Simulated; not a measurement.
Reading a saddle point

A first-order saddle point of SiNH9O, closed shell, PBE0-D4/def2-TZVP, with one imaginary mode of 1410i cm⁻¹:

```json
{"atom": "Si1", "x (Å)": "-1.1991", "y (Å)": "-0.4452", "z (Å)": "0.0227"}
{"atom": "H2", "x (Å)": "-0.1751", "y (Å)": "0.1575", "z (Å)": "-1.4423"}
{"atom": "H3", "x (Å)": "-0.7494", "y (Å)": "-1.7781", "z (Å)": "-0.4489"}
{"atom": "H4", "x (Å)": "-1.9343", "y (Å)": "-0.8239", "z (Å)": "1.2971"}
{"atom": "H5", "x (Å)": "-2.2669", "y (Å)": "0.2767", "z (Å)": "-0.7131"}
{"atom": "H6", "x (Å)": "1.1240", "y (Å)": "0.3605", "z (Å)": "0.3299"}
{"atom": "N7", "x (Å)": "0.0900", "y (Å)": "0.5400", "z (Å)": "0.9252"}
{"atom": "H8", "x (Å)": "0.8179", "y (Å)": "0.1672", "z (Å)": "-1.2581"}
{"atom": "O9", "x (Å)": "1.9074", "y (Å)": "0.2657", "z (Å)": "-0.6916"}
{"atom": "H10", "x (Å)": "-0.0975", "y (Å)": "1.5357", "z (Å)": "0.8454"}
{"atom": "H11", "x (Å)": "0.1022", "y (Å)": "0.3099", "z (Å)": "1.9135"}
{"atom": "H12", "x (Å)": "2.3807", "y (Å)": "-0.5659", "z (Å)": "-0.7798"}
```

Basis: def2-TZVPP and def2-QZVPP; cores frozen in the correlated methods. Extrapolation: Hartree–Fock as exp(−7.88 √X), correlation as X^−2.97.

Which contacts change along the imaginary mode, and what lies on either side? (A judgement: the text doesn't fix the answer.)

Computed: The step is SiH₄ + H₂O + NH₃ → SiNH₅ ([NH2][SiH3]) + H₂O + H₂, with the molecules in contact on both sides. Shortening one way: Si1–N7, H2–H8, H6–O9; lengthening the same way: Si1–H2, H6–N7, H8–O9.
| pair | one side (Å) | saddle (Å) | other side (Å) |
| --- | --- | --- | --- |
| Si1–N7 | 2.93 | 1.86 | 1.74 |
| H2–H8 | 2.01 | 1.01 | 0.75 |
| H6–O9 | 2.18 | 1.29 | 0.97 |
| Si1–H2 | 1.49 | 1.89 | 4.18 |
| H6–N7 | 1.02 | 1.21 | 1.99 |
| H8–O9 | 0.96 | 1.23 | 2.55 |

Which side is lower, and how far does the saddle lie above each? (To be estimated.)

The calculation gives: The side with Si1–N7, H2–H8, H6–O9 short is lower by 21.2 kJ/mol; the saddle lies 194.1 kJ/mol above it and 172.9 kJ/mol above the other (CCSD(T) at an estimated basis limit (MP2 extrapolated from triple and quadruple zeta, plus CCSD(T) − MP2 in triple zeta); electronic energies).

No T1 diagnostic of these runs exceeds 0.012.

Labels in which every atom is bracketed show which atoms are joined, not bond orders.

For scale, one of the runs: CCSD(T)/def2-TZVPP, 230 basis functions, launched by `dft run in.yaml --threads 4 --pin off --events-out ev --progress --plain --max-ram 9574MiB`. Hardware: 4 CPU threads of an Intel Xeon, shared host. Wall time 110 s; peak host memory 3.9 GiB.
